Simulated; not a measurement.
Program: an electronic-structure code.

Input file:

```yaml
crystal:
  periodic: [false, false, false]
  atoms:
    - { symbol: "N", position_ang: [-0.172885, 1.835106, 0.500731] }
    - { symbol: C, position_ang: [-0.462102, 0.415164, 0.623628] }
    - { symbol: C, position_ang: [0.632864, -0.370523, -0.038273] }
    - { symbol: C, position_ang: [0.367889, -1.633925, -0.72372] }
    - { symbol: O, position_ang: [0.561131, -0.436038, -1.462461] }
    - { symbol: H, position_ang: [-0.899444, 2.381749, 0.954078] }
    - { symbol: H, position_ang: [-0.189186, 2.087952, -0.484172] }
    - { symbol: H, position_ang: [-1.425085, 0.097529, 0.185029] }
    - { symbol: H, position_ang: [-0.488797, 0.156796, 1.690409] }
    - { symbol: H, position_ang: [1.636341, -0.179347, 0.345811] }
    - { symbol: H, position_ang: [-0.646347, -2.035647, -0.740544] }
    - { symbol: H, position_ang: [1.16252, -2.374118, -0.816415] }
basis:
  gaussian: { orbitals: "6-31G*" }
hamiltonian:
  xc: pbe0
  dispersion: d4
neb:
  order_check: false
  images: 8
  f_tol: 0.05
  max_iterations: 8
  climbing: false
  final_atoms:
    - { symbol: "N", position_ang: [-0.68599849, 1.88760651, 0.80774668] }
    - { symbol: C, position_ang: [-0.63833099, 0.45204077, 0.58579571] }
    - { symbol: C, position_ang: [0.66266624, -0.18370395, 0.30426758] }
    - { symbol: C, position_ang: [0.48473263, -1.47740684, -0.40393266] }
    - { symbol: O, position_ang: [0.70250915, -0.73669904, -1.62279021] }
    - { symbol: H, position_ang: [-0.59017629, 2.34838664, -0.09419413] }
    - { symbol: H, position_ang: [0.15059994, 2.1469659, 1.32748401] }
    - { symbol: H, position_ang: [-1.45795911, 0.16487112, -0.09471861] }
    - { symbol: H, position_ang: [-0.88453346, -0.06275594, 1.54371708] }
    - { symbol: H, position_ang: [1.61940363, -0.41586953, -1.58098078] }
    - { symbol: H, position_ang: [-0.51791131, -1.91765886, -0.49753243] }
    - { symbol: H, position_ang: [1.23189707, -2.2610788, -0.24076123] }
  initial_path:
    images:
      - { positions_ang: [[-0.172885, 1.835106, 0.500731], [-0.462102, 0.415164, 0.623628], [0.632864, -0.370523, -0.038273], [0.367889, -1.633925, -0.72372], [0.561131, -0.436038, -1.462461], [-0.899444, 2.381749, 0.954078], [-0.189186, 2.087952, -0.484172], [-1.425085, 0.097529, 0.185029], [-0.488797, 0.156796, 1.690409], [1.636341, -0.179347, 0.345811], [-0.646347, -2.035647, -0.740544], [1.16252, -2.374118, -0.816415]] }
      - { positions_ang: [[-0.16193294, 1.81526899, 0.54165531], [-0.47918714, 0.40764738, 0.63211444], [0.62048503, -0.37777768, -0.00732268], [0.38711167, -1.64374633, -0.70411422], [0.58877803, -0.44078873, -1.43312723], [-0.91699147, 2.37830154, 0.9479985], [-0.12718985, 2.08302167, -0.43921867], [-1.41978317, 0.13281517, 0.15808472], [-0.54814405, 0.13877081, 1.69884645], [1.61387411, -0.11803009, 0.14313058], [-0.64487917, -2.0435131, -0.73540375], [1.16475795, -2.38727164, -0.76854243]] }
      - { positions_ang: [[-0.15098087, 1.79543198, 0.58257962], [-0.49627229, 0.40013076, 0.64060087], [0.60810606, -0.38503236, 0.02362763], [0.40633435, -1.65356766, -0.68450844], [0.61642507, -0.44553945, -1.40379346], [-0.93453895, 2.37485408, 0.94191899], [-0.0651937, 2.07809135, -0.39426534], [-1.41448133, 0.16810135, 0.13114043], [-0.60749111, 0.12074562, 1.7072839], [1.59140722, -0.05671318, -0.05954985], [-0.64341135, -2.0513792, -0.73026351], [1.16699589, -2.40042528, -0.72066986]] }
      - { positions_ang: [[-0.14002881, 1.77559497, 0.62350393], [-0.51335743, 0.39261414, 0.64908731], [0.59572709, -0.39228704, 0.05457795], [0.42555702, -1.66338899, -0.66490266], [0.6440721, -0.45029018, -1.37445968], [-0.95208642, 2.37140662, 0.93583949], [-0.00319754, 2.07316102, -0.34931201], [-1.4091795, 0.20338752, 0.10419615], [-0.66683816, 0.10272043, 1.71572136], [1.56894034, 0.00460373, -0.26223027], [-0.64194352, -2.0592453, -0.72512326], [1.16923384, -2.41357892, -0.67279729]] }
      - { positions_ang: [[-0.12907675, 1.75575796, 0.66442824], [-0.53044257, 0.38509752, 0.65757375], [0.58334812, -0.39954172, 0.08552827], [0.44477969, -1.67321032, -0.64529688], [0.67171914, -0.4550409, -1.34512591], [-0.9696339, 2.36795915, 0.92975998], [0.05879861, 2.0682307, -0.30435869], [-1.40387766, 0.23867369, 0.07725186], [-0.72618522, 0.08469524, 1.72415881], [1.54647345, 0.06592064, -0.46491069], [-0.6404757, -2.06711141, -0.71998302], [1.17147179, -2.42673257, -0.62492472]] }
      - { positions_ang: [[-0.18608936, 1.76159135, 0.69854109], [-0.55002357, 0.38919494, 0.65337016], [0.58665948, -0.37878405, 0.12358833], [0.45776232, -1.65581941, -0.60976495], [0.68742782, -0.48844768, -1.36294027], [-0.93527082, 2.36425223, 0.8132853], [0.0965526, 2.0747878, -0.10306357], [-1.40753034, 0.24615615, 0.04616879], [-0.77015593, 0.06030058, 1.70785971], [1.54459152, 0.03964036, -0.67899867], [-0.62620507, -2.05400161, -0.69298173], [1.17918035, -2.41417265, -0.56096319]] }
      - { positions_ang: [[-0.31106664, 1.79309514, 0.72584249], [-0.57210043, 0.4049064, 0.63647655], [0.60566117, -0.33001402, 0.16875814], [0.4645049, -1.61121627, -0.55830688], [0.69119815, -0.55051052, -1.42790275], [-0.84899719, 2.36028583, 0.58641544], [0.11006444, 2.09283232, 0.25457332], [-1.42013754, 0.22583489, 0.01094694], [-0.79875032, 0.02953645, 1.66682405], [1.56329455, -0.07423711, -0.9044942], [-0.59913163, -2.01991592, -0.64411941], [1.19235953, -2.37589919, -0.4809127]] }
      - { positions_ang: [[-0.43604392, 1.82459893, 0.75314388], [-0.59417728, 0.42061785, 0.61958294], [0.62466286, -0.281244, 0.21392795], [0.47124748, -1.56661313, -0.5068488], [0.69496848, -0.61257336, -1.49286524], [-0.76272356, 2.35631944, 0.35954559], [0.12357627, 2.11087685, 0.61221022], [-1.43274473, 0.20551363, -0.02427491], [-0.8273447, -0.00122768, 1.62578839], [1.58199758, -0.18811458, -1.12998973], [-0.57205819, -1.98583023, -0.59525708], [1.20553871, -2.33762573, -0.40086221]] }
      - { positions_ang: [[-0.56102121, 1.85610272, 0.78044528], [-0.61625414, 0.43632931, 0.60268933], [0.64366455, -0.23247397, 0.25909777], [0.47799005, -1.52200998, -0.45539073], [0.69873881, -0.6746362, -1.55782773], [-0.67644993, 2.35235304, 0.13267573], [0.13708811, 2.12892137, 0.96984712], [-1.44535192, 0.18519238, -0.05949676], [-0.85593908, -0.03199181, 1.58475274], [1.60070061, -0.30199205, -1.35548525], [-0.54498475, -1.95174455, -0.54639476], [1.21871789, -2.29935226, -0.32081172]] }
      - { positions_ang: [[-0.68599849, 1.88760651, 0.80774668], [-0.63833099, 0.45204077, 0.58579571], [0.66266624, -0.18370395, 0.30426758], [0.48473263, -1.47740684, -0.40393266], [0.70250915, -0.73669904, -1.62279021], [-0.59017629, 2.34838664, -0.09419413], [0.15059994, 2.1469659, 1.32748401], [-1.45795911, 0.16487112, -0.09471861], [-0.88453346, -0.06275594, 1.54371708], [1.61940363, -0.41586953, -1.58098078], [-0.51791131, -1.91765886, -0.49753243], [1.23189707, -2.2610788, -0.24076123]] }
  n_images: 5
```

Run as:

```bash
$ dft run input.yaml --threads 2 --pin off --max-ram 3072MiB --backend cpu --events-out ev --progress --plain --runs-dir out
```

**Question.** What happens when this is run?

**Answer.** The input was rejected before any iteration.

```
Error: YAML parse error: error: line 52 column 3: unknown field `n_images`, expected one of images, spring, climbing, order_check, relax_end_points, f_tol, exx_force_gate, max_iterations, max_displacement, density_extrapolation, optimiser, initial_path, freeze_fraction, magnetization_jump, magnetization_bend, levels_near_fermi, parallel_images, constraints, final_atoms
  --> <input>:52:3
   |
50 |       - { positions_ang: [[-0.56102121, 1.85610272, 0.78044528], [-…
51 |       - { positions_ang: [[-0.68599849, 1.88760651, 0.80774668], [-…
52 |   n_images: 5
   |   ^ unknown field `n_images`, expected one of images, spring, climbing, order_check, relax_end_points, f_tol, exx_force_gate, max_iterations, max_displacement, density_extrapolation, optimiser, initial_path, freeze_fraction, magnetization_jump, magnetization_bend, levels_near_fermi, parallel_images, constraints, final_atoms
```

Cost: the PBE0-D4/6-31G* path search behind this (12 atoms in its input) lasted 0.02 s of wall time on 2 threads of Arm Neoverse V2. The host was shared, so the time is rough. The program was a development build.
